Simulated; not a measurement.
We consider chalcopyrite CdSnP2, described by BLYP (PAW).

Output (set-up and result lines):

```
Crystal: 8 atoms, lattice volume = 222.787 Å³
Basis set: ecut = 520 eV, 5979 PW (Γ), exchange–correlation on 120×120×120 points (8 copies of the dense FFT grid, shifted against one another)
Bands: 53, of which v1, the nominal top of the filled ones, is band 44 counted from 1 (43 counted from 0)
Symmetry: 8 space group operations
Space group: I-42d (ITA 122), of the structure as read, at distance tolerance 6.1e-5 Å
k-points: 59 of 512 (time reversal used)
Functional: x = b88, c = lyp
SCF iter   1: F=—  HF=-31661.541056 eV  |F-HF|=—  |Δ(HF+E_count)|=         —  Δρ=5.34e-3  dr2=7.11e-2
SCF iter   2: F=—  HF=-31661.519992 eV  |F-HF|=—  |Δ(HF+E_count)|=   2.11e-2  Δρ=2.37e-3  dr2=1.27e-2
  ...
SCF iter   7: F=—  HF=-31661.515704 eV  |F-HF|=—  |Δ(HF+E_count)|=   2.12e-7  Δρ=2.85e-6  dr2=2.08e-8
SCF iter   8: F=-31661.515704 eV  HF=-31661.515704 eV  |F-HF|=9.02e-10  |Δ(HF+E_count)|=   3.35e-8  Δρ=4.56e-7  dr2=5.48e-10
SCF 1 converged in 8 iterations: F = -31661.515704 eV  dr2 = 5.48e-10
SCF converged after 8 iterations
Free energy (F): -31661.515704 eV
Internal energy: -31661.515688 eV  (E = F + TS)
E sigma→0 (E₀):  -31661.515696 eV
Fermi energy:    6.819098 eV
--- Forces (eV/Å), atoms counted from 1 ---
  atom   1  Cd     0.00000000     0.00000000     0.00000000
  atom   2  Cd     0.00000000    -0.00000000     0.00000000
  atom   3  Sn     0.00000000     0.00000000     0.00000000
  atom   4  Sn     0.00000000     0.00000000     0.00000000
  atom   5  P      0.00070173     0.00000000     0.00000000
  atom   6  P     -0.00000000    -0.00070173     0.00000000
  atom   7  P     -0.00070173     0.00000000    -0.00000000
  atom   8  P     -0.00000000     0.00070173     0.00000000
--- Stress (GPa, compression-positive) ---
       -0.011979       0.000000       0.000000
        0.000000      -0.011979       0.000000
        0.000000       0.000000      -0.010382
  P = ⅓ Tr σ = -0.0114 GPa (-0.114 kbar)
```

### Question
Write an input file that could have produced this run (the log leaves some choices open).

### Answer
One answer among several that fit: 
Input:
```yaml
crystal:
  lattice:
    - [-3.0503360241, 3.0503360241, 5.9859712997]
    - [3.0503360241, -3.0503360241, 5.9859712997]
    - [3.0503360241, 3.0503360241, -5.9859712997]
  atoms:
    - { symbol: Cd, position: [0.0, 0.0, 0.0] }
    - { symbol: Cd, position: [0.75, 0.25, 0.5] }
    - { symbol: Sn, position: [0.5, 0.5, 0.0] }
    - { symbol: Sn, position: [0.25, 0.75, 0.5] }
    - { symbol: P, position: [0.875, 0.8679942287, 0.4929942287] }
    - { symbol: P, position: [0.1320057713, 0.625, 0.0070057713] }
    - { symbol: P, position: [0.375, 0.3820057713, 0.5070057713] }
    - { symbol: P, position: [0.6179942287, 0.125, 0.9929942287] }
basis:
  ecutwfc: 520
  ecutrho_ratio: 4
  xc_grid: 2
kpoints:
  mp_grid: { grid: [8, 8, 8] }
  band_path:
    path:
      - [0.0, 0.0, 0.0]
      - [0.0, 0.0, 0.071429]
      - [0.0, 0.0, 0.142857]
      - [0.0, 0.0, 0.214286]
      - [0.0, 0.0, 0.285714]
      - [0.0, 0.0, 0.357143]
      - [0.0, 0.0, 0.428571]
      - [0.0, 0.0, 0.5]
      - [0.25, 0.25, 0.25]
      - [0.1875, 0.3125, 0.1875]
      - [0.125, 0.375, 0.125]
      - [0.0625, 0.4375, 0.0625]
      - [0.0, 0.5, 0.0]
      - [0.0, 0.4, 0.0]
      - [0.0, 0.3, 0.0]
      - [0.0, 0.2, 0.0]
      - [0.0, 0.1, 0.0]
      - [0.125, 0.125, -0.125]
      - [0.25, 0.25, -0.25]
      - [0.375, 0.375, -0.375]
      - [0.5, 0.5, -0.5]
      - [0.438306, 0.561694, -0.438306]
      - [0.376612, 0.623388, -0.376612]
      - [0.314918, 0.685082, -0.314918]
      - [-0.314918, 0.314918, 0.314918]
      - [-0.262432, 0.262432, 0.262432]
      - [-0.209945, 0.209945, 0.209945]
      - [-0.157459, 0.157459, 0.157459]
      - [-0.104973, 0.104973, 0.104973]
      - [-0.052486, 0.052486, 0.052486]
      - [-0.129836, 0.129836, 0.5]
      - [0.5, 0.5, -0.129836]
      - [0.5, 0.5, -0.222377]
      - [0.5, 0.5, -0.314918]
      - [0.5, 0.5, -0.407459]
    npoints: 1
hamiltonian:
  xc: blyp
  dispersion: none
  pseudopotentials: { kind: paw }
scf:
  occupations: { method: fermi_dirac, width: 0.01 }
  convergence: { dr2_threshold: 0.0000000008 }
output:
  forces: true
  stress: true
  eigenvalues: true
  write_bands: true
```

The PAW data were made under PBE.

The program is a first-principles code.
